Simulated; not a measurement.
The same path of AlH3O (5 atoms, charge 0, multiplicity 1) was run twice with different band settings. Lost on the way: Al1–H4. Made: O2–H4.

The calculation used RKS PBE-D4/def2-SVPD.

Relaxed end points:

```xyz
5
Properties=species:S:1:pos:R:3
Al 0.477 -0.004 0.041
O 0.743 -0.155 1.751
H 0.020 -0.245 2.391
H 1.797 0.132 -0.830
H -1.011 -0.009 -0.535
```

```xyz
5
Properties=species:S:1:pos:R:3
Al -0.056 0.073 -0.988
O 0.991 -0.075 0.921
H 0.532 -0.160 1.776
H 1.951 -0.039 1.069
H -1.392 -0.081 0.039
```

Common settings: movable images 7; climbing image yes; spring 5.0 eV/Å²; optimiser quadratic models (default); start path through a guess of the saddle point; iteration limit 60; end points relaxed.

| run | force threshold |
| --- | --- |
| 1 | 0.03 eV/Å |
| 2 | 0.5 eV/Å |

Q: What does each run give, and how far can it be trusted?

A: Run 1: converged after 13 iterations, highest image 2.800 eV above the first end. The profile has 2 maxima (images 1, 5) with wells between them (image 2): this band takes more than one step, which may be the mechanism or a detour left from its start path. Neighbouring images differ by up to 1.3 eV, so the band resolves the path poorly. A vibrational analysis at the climbing image gives one clearly imaginary mode, 1333i cm⁻¹: a first-order saddle point.
Run 2: converged after 9 iterations, highest image 2.807 eV above the first end. The threshold of 0.5 eV/Å is loose, so the images may lie well off the minimum-energy path. The profile has 2 maxima (images 1, 5) with wells between them (image 2): this band takes more than one step, which may be the mechanism or a detour left from its start path. Neighbouring images differ by up to 1.3 eV, so the band resolves the path poorly. The order of the stationary point at the top wasn't checked.
The orbitals stay closed-shell, which can raise the energy where a bond breaks towards radicals; this wasn't checked here.

Wall time of the runs: PBE-D4/def2-SVPD relaxation (2 runs, 5 atoms), 5.6 to 12 s each; PBE-D4/def2-SVPD vibrational analysis, 14 s; PBE-D4/def2-SVPD path search (2 runs, 5 atoms), 50 to 71 s each. They ran on 2 threads of Arm Neoverse V1. Launch command: `dft run input.yaml --threads 2 --pin off --max-ram 3072MiB --backend cpu --events-out ev --progress --plain --runs-dir out`. The times give a sense of scale, and aren't a controlled comparison. The hosts were shared, and the program was a development build.
